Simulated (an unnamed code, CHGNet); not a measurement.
For C (R-3m, No. 166, 4 atoms in the primitive cell; start mp-2516584; flat graphite-like layers in another stacking than usual graphite; a and c are those of the hexagonal cell, three times as large as the primitive one), the machine-learned potential CHGNet-r²SCAN (trained on r²SCAN data) gives:

- equilibrium lattice constant a = 2.455 Å
- c axis length = 23.190 Å

Task: What does r²SCAN-D4 (unnamed code, PAW) give for the same quantities?

Result: 
- lattice constant a: 2.453 Å (is nearly the same)
- lattice parameter c: 20.803 Å (shrinks by 10 %)

Changes are worked out from the printed values.

Unless a cell is named, each level is at its own relaxed cell (CHGNet-r²SCAN 10.09, r²SCAN-D4 9.03 Å³/atom).

Caveats: the cell has another shape than the first-principles one, perhaps another minimum in the same group (CHGNet-r²SCAN); the relaxation could not lower the start's symmetry, so the cell can be a saddle point above a distorted one (CHGNet-r²SCAN, r²SCAN-D4). The unnamed code's density-functional and Hartree–Fock values are scalar-relativistic unless marked +SOC, with PAW data made under PBE.

A start named mp-… is a Materials Project structure, which need not be a measured phase.
